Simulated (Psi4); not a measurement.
**BLYP/aug-cc-pVDZ run of CH5BS (BH2(SMe))**

Aim: the energy change on altering one bond length of CH5BS (BH2(SMe)) at BLYP/aug-cc-pVDZ, from 2 runs. 

Program for the calculation: Psi4 1.11.

## Step 1: Starting point

CH5BS: 8 atoms, total charge 0, spin state singlet. As SMILES, `[H]B([H])SC`. The shape is that of a GFN2-xTB optimisation.

Bond lengths: B1–S4 1.743 Å, S4–C5 1.831 Å, B1–H2 1.168 Å, B1–H3 1.166 Å, C5–H6 1.084 Å, C5–H7 1.084 Å, C5–H8 1.086 Å. Angles: B1–S4–C5 104.6°, H2–B1–S4 120.5°, H3–B1–S4 116.7°, S4–C5–H6 110.1°, S4–C5–H7 107.5°, S4–C5–H8 108.6°, H2–B1–H3 122.8°, H6–C5–H7 110.4°, H6–C5–H8 110.4°, H7–C5–H8 109.8°.

## Step 2: Energy and forces at BLYP/aug-cc-pVDZ

Contents of job.in:

```
memory 1600 mb

molecule {
  B      0.504820     1.076520    -1.039970
  H      1.392850     1.121670    -0.282150
  H      0.461190     1.736030    -2.001130
  S     -0.823740    -0.020990    -0.781410
  C     -0.431520    -0.855950     0.800170
  H      0.641880    -0.891960     0.946010
  H     -0.840650    -1.858890     0.749880
  H     -0.904820    -0.306430     1.608590
  symmetry c1
  no_reorient
  no_com
}

set basis aug-cc-pVDZ
set puream true
set e_convergence 1e-09
set d_convergence 1e-08
set scf_type pk
set dft_radial_points 99
set dft_spherical_points 590

e_tot, wfn = gradient("blyp", return_wfn=True)
oeprop(wfn, "MULLIKEN_CHARGES", "WIBERG_LOWDIN_INDICES", "QUADRUPOLE")
```

Launch:

```sh
$ psi4 job.in job.out -n 1
```

job.out:

```text
Psi4 1.11 release

  Memory set to   1.490 GiB by Python driver.

gradient() will perform analytic gradient computation.

   => Loading Basis Set <=

    Name: AUG-CC-PVDZ
    Role: ORBITAL
    Keyword: BASIS

         ---------------------------------------------------------
                                   SCF
                              RKS Reference
                        1 Threads,   1525 MiB Core
         ---------------------------------------------------------

  ==> Geometry <==

    Molecular point group: c1
    Full point group: C1

    Geometry (in Angstrom), charge = 0, multiplicity = 1:

       Center              X                  Y                   Z               Mass
    ------------   -----------------  -----------------  -----------------  -----------------
         B            0.504820000000     1.076520000000    -1.039970000000    11.009305360000
         H            1.392850000000     1.121670000000    -0.282150000000     1.007825032230
         H            0.461190000000     1.736030000000    -2.001130000000     1.007825032230
         S           -0.823740000000    -0.020990000000    -0.781410000000    31.972071174400
         C           -0.431520000000    -0.855950000000     0.800170000000    12.000000000000
         H            0.641880000000    -0.891960000000     0.946010000000     1.007825032230
         H           -0.840650000000    -1.858890000000     0.749880000000     1.007825032230
         H           -0.904820000000    -0.306430000000     1.608590000000     1.007825032230

  Running in c1 symmetry.

  Rotational constants: A =      0.40582  B =      0.24623  C =      0.15782 [cm^-1]
  Rotational constants: A =  12166.05290  B =   7381.74069  C =   4731.21783 [MHz]
  Nuclear repulsion =   94.630001507260701

  Charge       = 0
  Multiplicity = 1
  Electrons    = 32
  Nalpha       = 16
  Nbeta        = 16

  ==> Algorithm <==

  SCF Algorithm Type is PK.
  DIIS enabled.
  MOM disabled.
  Fractional occupation disabled.
  Guess Type is SAD.
  Energy threshold   = 1.00e-09
  Density threshold  = 1.00e-08
  Integral threshold = 1.00e-12

  ==> Primary Basis <==

  Basis Set: AUG-CC-PVDZ
    Blend: AUG-CC-PVDZ
    Number of shells: 54
    Number of basis functions: 118
    Number of Cartesian functions: 124
    Spherical Harmonics?: true
    Max angular momentum: 2

  ==> DFT Potential <==

   => LibXC <=

    Version 7.1.2

   => Composite Functional: BLYP <=

    BLYP GGA Exchange-Correlation Functional

    Deriv               =              1
    GGA                 =           TRUE
    Meta                =          FALSE

    Exchange Hybrid     =          FALSE
    MP2 Hybrid          =          FALSE

   => Exchange Functionals <=

    1.0000     XC_GGA_X_B88

   => Correlation Functionals <=

    1.0000     XC_GGA_C_LYP

   => LibXC Density Thresholds  <==

    XC_GGA_C_LYP:  1.00E-14
    XC_GGA_X_B88:  1.00E-15

   => Molecular Quadrature <=

    Radial Scheme          =       TREUTLER
    Pruning Scheme         =           NONE
    Nuclear Scheme         =       TREUTLER

    Blocking Scheme        =         OCTREE
    BS radius alpha        =              1
    Pruning alpha          =              1
    Radial Points          =             99
    Spherical Points       =            590
    Total Points           =         448194
    Total Blocks           =           3201
    Max Points             =            256
    Max Functions          =            118
    Weights Tolerance      =       1.00E-15

  ==> Integral Setup <==

  Using in-core PK algorithm.
   Calculation information:
      Number of atoms:                   8
      Number of AO shells:              54
      Number of primitives:            138
      Number of atomic orbitals:       124
      Number of basis functions:       118

      Integral cutoff                 1.00e-12
      Number of threads:                 1

  Performing in-core PK
  Using 49301462 doubles for integral storage.
  We computed 1101341 shell quartets total.
  Whereas there are 1103355 unique shell quartets.

  ==> DiskJK: Disk-Based J/K Matrices <==

    J tasked:                  Yes
    K tasked:                   No
    wK tasked:                  No
    Memory [MiB]:             1029
    Schwarz Cutoff:          1E-12

  Cached 7.7% of DFT collocation blocks in 0.112 [GiB].

  Minimum eigenvalue in the overlap matrix is 1.1527452039E-04.
  Reciprocal condition number of the overlap matrix is 1.0932803401E-05.
    Using symmetric orthogonalization.

  ==> Pre-Iterations <==

  SCF Guess: Superposition of Atomic Densities via on-the-fly atomic UHF (no occupation information).

   -------------------------
    Irrep   Nso     Nmo
   -------------------------
     A        118     118
   -------------------------
    Total     118     118
   -------------------------

  ==> Iterations <==

                        Total Energy        Delta E     RMS |[F,P]|

   @RKS iter SAD:  -463.56101812668311   -4.63561e+02   0.00000e+00
   @RKS iter   1:  -463.63772019256487   -7.67021e-02   7.56197e-03 ADIIS/DIIS
   @RKS iter   2:  -463.07141897952789    5.66301e-01   1.03491e-02 ADIIS/DIIS
   @RKS iter   3:  -464.10228058669850   -1.03086e+00   1.25064e-03 ADIIS/DIIS
   @RKS iter   4:  -464.11339422601384   -1.11136e-02   6.01771e-04 ADIIS/DIIS
   @RKS iter   5:  -464.11684514152978   -3.45092e-03   1.84621e-04 ADIIS/DIIS
   @RKS iter   6:  -464.11712786653931   -2.82725e-04   5.47864e-05 DIIS
   @RKS iter   7:  -464.11715310508532   -2.52385e-05   2.41209e-05 DIIS
   @RKS iter   8:  -464.11715858146590   -5.47638e-06   2.79860e-06 DIIS
   @RKS iter   9:  -464.11715865672835   -7.52624e-08   4.28417e-07 DIIS
   @RKS iter  10:  -464.11715865842325   -1.69490e-09   9.90349e-08 DIIS
   @RKS iter  11:  -464.11715865851443   -9.11768e-11   9.61096e-09 DIIS
  Energy and wave function converged.

  ==> Post-Iterations <==

   Electrons on quadrature grid:
      Ntotal   =   32.0000004345 ; deviation = 4.345e-07

    Orbital Energies [Eh]
    ---------------------

    Doubly Occupied:

       1A    -88.144626     2A     -9.954512     3A     -7.688743
       4A     -6.542190     5A     -5.719261     6A     -5.713308
       7A     -5.713034     8A     -0.718080     9A     -0.595892
      10A     -0.441268    11A     -0.390957    12A     -0.387579
      13A     -0.352979    14A     -0.300043    15A     -0.267680
      16A     -0.242343

    Virtual:

      17A     -0.068586    18A     -0.023498    19A     -0.001540
      20A      0.007478    21A      0.014674    22A      0.019798
      23A      0.034098    24A      0.040540    25A      0.044184
      26A      0.055342    27A      0.065280    28A      0.076495
      29A      0.083730    30A      0.090431    31A      0.099322
      32A      0.105863    33A      0.109071    34A      0.118940
      35A      0.126238    36A      0.128310    37A      0.152346
      38A      0.162857    39A      0.181716    40A      0.185412
      41A      0.200179    42A      0.219136    43A      0.236389
      44A      0.256233    45A      0.262791    46A      0.280951
      47A      0.305163    48A      0.312698    49A      0.318590
      50A      0.327432    51A      0.338970    52A      0.349583
      53A      0.363891    54A      0.373684    55A      0.382430
      56A      0.400535    57A      0.410410    58A      0.414184
      59A      0.421533    60A      0.442195    61A      0.449012
      62A      0.461754    63A      0.471992    64A      0.477306
      65A      0.493586    66A      0.516046    67A      0.529444
      68A      0.557185    69A      0.573492    70A      0.589510
      71A      0.629681    72A      0.645362    73A      0.659201
      74A      0.679727    75A      0.757848    76A      0.770106
      77A      0.808889    78A      0.813872    79A      0.840966
      80A      0.864336    81A      0.892908    82A      0.905675
      83A      0.914592    84A      0.950091    85A      0.983064
      86A      1.005250    87A      1.025836    88A      1.045516
      89A      1.082881    90A      1.096553    91A      1.145143
      92A      1.162046    93A      1.216029    94A      1.262350
      95A      1.379837    96A      1.428759    97A      1.446752
      98A      1.513968    99A      1.571988   100A      1.584241
     101A      1.730081   102A      1.745730   103A      1.764460
     104A      1.797433   105A      1.850435   106A      1.866102
     107A      1.878267   108A      1.914949   109A      1.944485
     110A      2.101656   111A      2.126517   112A      2.183493
     113A      2.214601   114A      2.368648   115A      2.389809
     116A      2.453502   117A      2.529648   118A      2.566050

    Final Occupation by Irrep:
              A
    DOCC [    16 ]
    NA   [    16 ]
    NB   [    16 ]

  @RKS Final Energy:  -464.11715865851443

   => Energetics <=

    Nuclear Repulsion Energy =             94.6300015072607010
    One-Electron Energy =                -824.7263222892086105
    Two-Electron Energy =                 302.9678135158183068
    DFT Exchange-Correlation Energy =     -36.9886513923847673
    Empirical Dispersion Energy =           0.0000000000000000
    VV10 Nonlocal Energy =                  0.0000000000000000
    Total Energy =                       -464.1171586585144269

Computation Completed

Properties will be evaluated at   0.000000,   0.000000,   0.000000 [a0]

Properties computed using the SCF density matrix

 Multipole Moments:

 ------------------------------------------------------------------------------------
     Multipole            Electronic (a.u.)      Nuclear  (a.u.)        Total (a.u.)
 ------------------------------------------------------------------------------------

 L = 1.  Multiply by 2.5417464519 to convert [e a0] to [Debye]
 Dipole X            :         23.6270810          -23.6110130            0.0160680
 Dipole Y            :          0.1721673           -0.5452238           -0.3730565
 Dipole Z            :         23.0142930          -22.4503054            0.5639876
 Magnitude           :                                                    0.6763959

 ------------------------------------------------------------------------------------

	total time  =         20 seconds =       0.33 minutes

         ------------------------------------------------------------
                                   SCF GRAD
         ------------------------------------------------------------

  ==> Geometry <==

    Molecular point group: c1
    Full point group: C1

    Geometry (in Angstrom), charge = 0, multiplicity = 1:

       Center              X                  Y                   Z               Mass
    ------------   -----------------  -----------------  -----------------  -----------------
         B            0.504820000000     1.076520000000    -1.039970000000    11.009305360000
         H            1.392850000000     1.121670000000    -0.282150000000     1.007825032230
         H            0.461190000000     1.736030000000    -2.001130000000     1.007825032230
         S           -0.823740000000    -0.020990000000    -0.781410000000    31.972071174400
         C           -0.431520000000    -0.855950000000     0.800170000000    12.000000000000
         H            0.641880000000    -0.891960000000     0.946010000000     1.007825032230
         H           -0.840650000000    -1.858890000000     0.749880000000     1.007825032230
         H           -0.904820000000    -0.306430000000     1.608590000000     1.007825032230

  Nuclear repulsion =   94.630001507260701

  ==> Basis Set <==

  Basis Set: AUG-CC-PVDZ
    Blend: AUG-CC-PVDZ
    Number of shells: 54
    Number of basis functions: 118
    Number of Cartesian functions: 124
    Spherical Harmonics?: true
    Max angular momentum: 2

  ==> DirectJKGrad: Integral-Direct SCF Gradients <==

    Gradient:                    1
    J tasked:                  Yes
    K tasked:                   No
    wK tasked:                  No
    Integrals threads:           1
    Schwarz Cutoff:          1E-12

  ==> DFT Potential <==

   => LibXC <=

    Version 7.1.2

   => Composite Functional: BLYP <=

    BLYP GGA Exchange-Correlation Functional

    Deriv               =              1
    GGA                 =           TRUE
    Meta                =          FALSE

    Exchange Hybrid     =          FALSE
    MP2 Hybrid          =          FALSE

   => Exchange Functionals <=

    1.0000     XC_GGA_X_B88

   => Correlation Functionals <=

    1.0000     XC_GGA_C_LYP

   => LibXC Density Thresholds  <==

    XC_GGA_C_LYP:  1.00E-14
    XC_GGA_X_B88:  1.00E-15

   => Molecular Quadrature <=

    Radial Scheme          =       TREUTLER
    Pruning Scheme         =           NONE
    Nuclear Scheme         =       TREUTLER

    Blocking Scheme        =         OCTREE
    BS radius alpha        =              1
    Pruning alpha          =              1
    Radial Points          =             99
    Spherical Points       =            590
    Total Points           =         448194
    Total Blocks           =           3201
    Max Points             =            256
    Max Functions          =            118
    Weights Tolerance      =       1.00E-15

  -Total Gradient:
     Atom            X                  Y                   Z
    ------   -----------------  -----------------  -----------------
       1       -0.001999753867    -0.001446412563     0.000726940782
       2       -0.013427122654    -0.001093945987    -0.011124457294
       3        0.001057186249    -0.010110532941     0.014714144493
       4        0.014962963554     0.005387070473     0.007437537120
       5        0.001906916510    -0.000862962786     0.000435729515
       6       -0.010958734760     0.000782030910    -0.001902987813
       7        0.004023209752     0.011453371881    -0.001083257788
       8        0.004429049330    -0.004116038938    -0.009201712348

	total time  =         10 seconds =       0.17 minutes

Properties will be evaluated at   0.000000,   0.000000,   0.000000 [a0]
OEProp: No title given, name of density matrix used for the following properties is 'SCF density'

 Multipole Moments:

 ------------------------------------------------------------------------------------
     Multipole            Electronic (a.u.)      Nuclear  (a.u.)        Total (a.u.)
 ------------------------------------------------------------------------------------

 L = 1.  Multiply by 2.5417464519 to convert [e a0] to [Debye]
 Dipole X            :         23.6270810          -23.6110130            0.0160680
 Dipole Y            :          0.1721673           -0.5452238           -0.3730565
 Dipole Z            :         23.0142930          -22.4503054            0.5639876
 Magnitude           :                                                    0.6763959

 L = 2.  Multiply by 1.3450342976 to convert [e a0^2] to [Debye ang]
 Quadrupole XX       :        -83.4513281           61.9164203          -21.5349079
 Quadrupole XY       :        -31.6369267           31.5696864           -0.0672403
 Quadrupole XZ       :        -10.7666344           10.0261018           -0.7405326
 Quadrupole YY       :        -87.7515975           67.1872136          -20.5643839
 Quadrupole YZ       :         56.8979150          -57.0153193           -0.1174043
 Quadrupole ZZ       :       -118.1573567           96.9468831          -21.2104736
 Traceless XX        :         13.0020993          -13.4337520           -0.4316527
 Traceless YY        :          8.7018300           -8.1629587            0.5388713
 Traceless ZZ        :        -21.7039293           21.5967107           -0.1072185

 ------------------------------------------------------------------------------------
  Mulliken Charges: (a.u.)
   Center  Symbol    Alpha    Beta     Spin     Total
       1     B     3.49315  3.49315  0.00000 -1.98630
       2     H     0.07584  0.07584  0.00000  0.84833
       3     H    -0.04135 -0.04135  0.00000  1.08270
       4     S     7.89375  7.89375  0.00000  0.21250
       5     C     2.51453  2.51453  0.00000  0.97094
       6     H     0.73440  0.73440  0.00000 -0.46879
       7     H     0.67219  0.67219  0.00000 -0.34438
       8     H     0.65750  0.65750  0.00000 -0.31499

   Total alpha = 16.00000, Total beta = 16.00000, Total charge =  0.00000

  Wiberg Bond Indices using Orthogonal Lowdin Orbitals:

  Irrep: 1 Size: 8 x 8

                 1                   2                   3                   4                   5

    1     0.00000000000000     0.91132424474179     0.94190587218419     1.96853042991802     0.33022136111938
    2     0.91132424474179     0.00000000000000     0.18865257612176     0.24087941000768     0.05200127172905
    3     0.94190587218419     0.18865257612176     0.00000000000000     0.25870975768811     0.03418472765322
    4     1.96853042991802     0.24087941000768     0.25870975768811     0.00000000000000     1.51767860124577
    5     0.33022136111938     0.05200127172905     0.03418472765322     1.51767860124577     0.00000000000000
    6     0.05844148330963     0.02259431265088     0.00408871086445     0.17191748557891     0.94640196940245
    7     0.03019714365015     0.00443035588294     0.00288126144000     0.17862706352242     0.97233532653653
    8     0.03495053849714     0.00582276078502     0.00282818687731     0.17547998700875     0.96209872553375

                 6                   7                   8

    1     0.05844148330963     0.03019714365015     0.03495053849714
    2     0.02259431265088     0.00443035588294     0.00582276078502
    3     0.00408871086445     0.00288126144000     0.00282818687731
    4     0.17191748557891     0.17862706352242     0.17547998700875
    5     0.94640196940245     0.97233532653653     0.96209872553375
    6     0.00000000000000     0.17075348925932     0.16951359020453
    7     0.17075348925932     0.00000000000000     0.17404953168146
    8     0.16951359020453     0.17404953168146     0.00000000000000

  Atomic Valences:

 #  #
 Irrep: 1
      1:    4.275571073420305
      2:    1.425704931919127
      3:    1.433251092829045
      4:    4.511822734969646
      5:    4.814921983220146
      6:    1.543711041270165
      7:    1.533274171972816
      8:    1.524743320587951

    Psi4 run time: 0:00:30.59
```

Run time: 32 s. Hardware: 1 thread of Intel Xeon 6975P-C (Granite Rapids), shared host; peak memory 0.8 GiB.

(Continued in part 2 of 2.)
